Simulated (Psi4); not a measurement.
# UPBE/aug-cc-pVDZ (sweep point 4) run of SiPH3Cl (SMILES [PH][SiH2]Cl)

What is the vertical electron affinity of SiPH3Cl at UPBE/aug-cc-pVDZ (sweep point 4)? 

The calculation is run with Psi4 1.11.

## 1. The structure to begin with

SiPH3Cl: 6 atoms, total charge 0, spin state doublet. As SMILES, `[PH][SiH2]Cl`. Geometry: relaxed at GFN2-xTB. This is one conformer, not always the lowest.

Bond lengths: P1–Si2 2.228 Å, Si2–Cl3 2.029 Å, P1–H4 1.392 Å, Si2–H5 1.463 Å, Si2–H6 1.459 Å. Angles: P1–Si2–Cl3 110.6°, P1–Si2–H5 112.8°, P1–Si2–H6 108.5°, Cl3–Si2–H5 106.4°, Cl3–Si2–H6 107.9°, Si2–P1–H4 94.2°, H5–Si2–H6 110.6°.

## 2. A single-point energy at UPBE/aug-cc-pVDZ (sweep point 4)

job.in reads:

```
memory 1600 mb

molecule {
  0 2
  P     -1.339730    -1.164950    -0.165130
  Si     0.470670     0.053950     0.283950
  Cl    -0.004750     2.023370     0.399910
  H     -1.621900    -0.494180    -1.352200
  H      1.500480    -0.061210    -0.748210
  H      0.995240    -0.356970     1.581680
  symmetry c1
}

set {
  basis                aug-cc-pVDZ
  reference            uks
  puream               true
  scf_type             pk
  dft_radial_points    99
  dft_spherical_points 590
  maxiter              150
}

energy('pbe')
print_variables()
```

On the command line:

```console
$ psi4 -n 1 job.in job.out
```

job.out:

```text
[...]
  Running in c1 symmetry.
[...]
  Nuclear repulsion =  183.698200664115490
[...]
  Multiplicity = 2
[...]
  Nalpha       = 25
  Nbeta        = 24
[...]
    Number of basis functions: 108
[...]
   @UKS iter   1: -1092.25093503498238   -1.01141e-01   3.45325e-03 ADIIS/DIIS
[...]
   @UKS iter   9: -1092.35961554930236   -2.00944e-08   6.76110e-07 DIIS
[...]
   @S^2 Observed:                7.539928955E-01
[...]
    Orbital Energies [Eh]
    ---------------------
    Alpha Occupied:
       1A   -100.682127     2A    -76.345481     3A    -65.473331
       4A     -9.183586     5A     -7.005450     6A     -6.998378
       7A     -6.998029     8A     -6.332719     9A     -5.102888
      10A     -4.554713    11A     -4.548641    12A     -4.545787
      13A     -3.516846    14A     -3.513210    15A     -3.512276
      16A     -0.768645    17A     -0.596137    18A     -0.484063
      19A     -0.369103    20A     -0.360821    21A     -0.334345
      22A     -0.307732    23A     -0.284374    24A     -0.257144
      25A     -0.233024
    Alpha Virtual:
[...]
  @UKS Final Energy: -1092.35961554930236
   => Energetics <=
    Nuclear Repulsion Energy =            183.6982006641154896
    One-Electron Energy =               -1876.1110174383989033
    Two-Electron Energy =                 673.0732814404146893
    DFT Exchange-Correlation Energy =     -73.0200802154336372
    Empirical Dispersion Energy =           0.0000000000000000
    VV10 Nonlocal Energy =                  0.0000000000000000
    Total Energy =                      -1092.3596155493023616
[...]
 Multipole Moments:
 ------------------------------------------------------------------------------------
     Multipole            Electronic (a.u.)      Nuclear  (a.u.)        Total (a.u.)
 ------------------------------------------------------------------------------------
 L = 1.  Multiply by 2.5417464519 to convert [e a0] to [Debye]
 Dipole X            :         -2.1992494            2.3509159            0.1516664
 Dipole Y            :          1.7192977           -1.9978231           -0.2785254
 Dipole Z            :          0.6774766           -0.8620916           -0.1846149
 Magnitude           :                                                    0.3669629
[...]
```

Run time: 26 s. Hardware: 1 thread of Intel Xeon 6975P-C (Granite Rapids), shared host; peak memory 0.67 GiB.

## 3. The singlet anion at the same level

job.in reads:

```
memory 1600 MB

molecule {
  -1 1
  P     -1.339730    -1.164950    -0.165130
  Si     0.470670     0.053950     0.283950
  Cl    -0.004750     2.023370     0.399910
  H     -1.621900    -0.494180    -1.352200
  H      1.500480    -0.061210    -0.748210
  H      0.995240    -0.356970     1.581680
  symmetry c1
}

set {
  basis aug-cc-pVDZ
  puream true
  scf_type pk
  dft_radial_points 99
  dft_spherical_points 590
}

energy("pbe")
print_variables()
```

On the command line:

```console
$ psi4 -n 1 job.in job.out
```

job.out:

```text
[...]
  Running in c1 symmetry.
[...]
  Nuclear repulsion =  183.698200664115490
[...]
  Multiplicity = 1
[...]
  Nalpha       = 25
  Nbeta        = 25
[...]
    Number of basis functions: 108
[...]
   @RKS iter   1: -1092.17146284270234   -2.16687e-02   5.10320e-03 DIIS/ADIIS
[...]
   @RKS iter  10: -1092.43397056048411   -3.09610e-08   6.47671e-07 DIIS
[...]
    Orbital Energies [Eh]
    ---------------------
    Doubly Occupied:
       1A   -100.511089     2A    -76.090115     3A    -65.284650
       4A     -9.013373     5A     -6.834413     6A     -6.828400
       7A     -6.828144     8A     -6.077089     9A     -4.912763
      10A     -4.296271    11A     -4.293914    12A     -4.290369
      13A     -3.326957    14A     -3.322983    15A     -3.322206
      16A     -0.598861    17A     -0.359820    18A     -0.290521
      19A     -0.192666    20A     -0.181324    21A     -0.147787
      22A     -0.118204    23A     -0.101258    24A     -0.039704
      25A      0.023627
[...]
  @RKS Final Energy: -1092.43397056048411
   => Energetics <=
    Nuclear Repulsion Energy =            183.6982006641154896
    One-Electron Energy =               -1885.9497634748834116
    Two-Electron Energy =                 683.0427929553401327
    DFT Exchange-Correlation Energy =     -73.2252007050563805
    Empirical Dispersion Energy =           0.0000000000000000
    VV10 Nonlocal Energy =                  0.0000000000000000
    Total Energy =                      -1092.4339705604841129
[...]
 Multipole Moments:
 ------------------------------------------------------------------------------------
     Multipole            Electronic (a.u.)      Nuclear  (a.u.)        Total (a.u.)
 ------------------------------------------------------------------------------------
 L = 1.  Multiply by 2.5417464519 to convert [e a0] to [Debye]
 Dipole X            :         -1.3613675            2.3509159            0.9895484
 Dipole Y            :          3.4442298           -1.9978231            1.4464066
 Dipole Z            :          1.1018903           -0.8620916            0.2397987
 Magnitude           :                                                    1.7688419
[...]
```

It took 22 s on 1 thread of Intel Xeon 6975P-C (Granite Rapids), shared host; peak memory 0.67 GiB.

## 4. Results

Level: UPBE/aug-cc-pVDZ (sweep point 4).

```
                                                            quantity           value
                                       doublet SiPH3Cl: total energy  -1092.35962 Eh
                                      doublet SiPH3Cl: dipole moment          0.93 D
                 doublet SiPH3Cl: HOMO energy (highest over α and β)        -6.34 eV
                  doublet SiPH3Cl: LUMO energy (lowest over α and β)        -4.75 eV
                                               doublet SiPH3Cl: ⟨S²⟩           0.754
                                         singlet anion: total energy  -1092.43397 Eh
                                          singlet anion: HOMO energy         0.64 eV
                                          singlet anion: LUMO energy         2.80 eV
singlet anion: HOMO–LUMO gap (to an unbound level, set by the basis)         2.16 eV
                   vertical electron affinity (to the singlet anion)        2.023 eV
```

In words: At fixed nuclei the extra electron is bound by 2.02 eV (47 kcal/mol). The HOMO (singlet anion) lies at positive energy, 0.64 eV, as semi-local functionals often give for anions; only total energies tell whether the electron is bound.
